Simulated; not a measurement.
I need a ladder of methods at one geometry of C3H2ClF, SMILES C#CC(F)Cl. Use the program through its Python package. Level of theory (for the species named): B3LYP, def2-SVP basis, multiplicity 1. The script varies functional: b3lyp, revpbe, pbe0, hf, lc_wpbe, lda.

Script `run_methods.py`:
```python
"""One geometry of C3H2ClF, method by method."""

from pathlib import Path

import dft as az
import numpy as np
from rdkit import Chem
from rdkit.Chem import AllChem

BASIS = "def2-SVP"

# start geometry from RDKit
rd = Chem.AddHs(Chem.MolFromSmiles("C#CC(F)Cl"))
AllChem.EmbedMolecule(rd, randomSeed=767)
AllChem.UFFOptimizeMolecule(rd)
mol = az.Crystal.molecule()
for atom, xyz in zip(rd.GetAtoms(), rd.GetConformer().GetPositions()):
    mol = mol.atom(atom.GetSymbol(), xyz.round(5).tolist())

setup = mol.calculation().basis(gaussian=BASIS)

print("functional    E (Ha)        dipole (D)   HOMO (eV)  LUMO (eV)")
for name in ["b3lyp", "revpbe", "pbe0", "hf", "lc_wpbe", "lda"]:
    summary = setup.functional(name).forces().orbitals().run(runs_dir="runs").report
    lines = Path(summary["orbitals_path"]).read_text().splitlines()
    field_of = lambda key: [line.split("=")[1].strip() for line in lines if line.startswith(key)]
    orbitals = [(27.211386 * float(e), s, float(n)) for e, s, n in zip(field_of("Ene="), field_of("Spin="), field_of("Occup="))]
    homo = max(e for e, _, n in orbitals if n > 0.5)
    lumo = min(e for e, _, n in orbitals if n < 0.5)
    dipole = 4.803205 * np.linalg.norm(summary["charge_distribution"]["dipole_moment_e_ang"])
    print(f"{name:10s} {summary['free_energy_ev'] / 27.211386246:14.6f} {dipole:9.3f} {homo:11.3f} {lumo:10.3f}")
```

```console
$ python run_methods.py
functional    E (Ha)        dipole (D)   HOMO (eV)  LUMO (eV)
b3lyp         -675.177931     1.878      -8.138     -0.403
revpbe        -675.018199     1.762      -7.052     -1.174
pbe0          -674.777764     1.957      -8.481     -0.249
hf            -673.302388     2.284     -11.407      3.911
lc_wpbe       -674.896509     2.001     -11.324      2.174
lda           -671.973258     1.791      -7.223     -1.469
```

Notes:
- Total energies depend on the basis set; only differences at equal settings carry meaning.
- The geometry is a force-field or estimated start, not a minimum of this method, and the basis set is short of its limit. A lower total doesn't mark the better method: functionals have no common bound, and MP2 and coupled cluster aren't variational.
- b3lyp holds the VWN-RPA fit, as in Gaussian; the form of ORCA and Turbomole is b3lyp5.
- Levels such as HOMO and LUMO are orbital energies: with these approximate functionals they aren't the ionisation energy and electron affinity, and their gap isn't the fundamental gap.
- It ran for 10 s on 1 thread of Intel(R) Xeon(R) Processor @ 2.30GHz (shared host), peak memory 0.32 GiB.
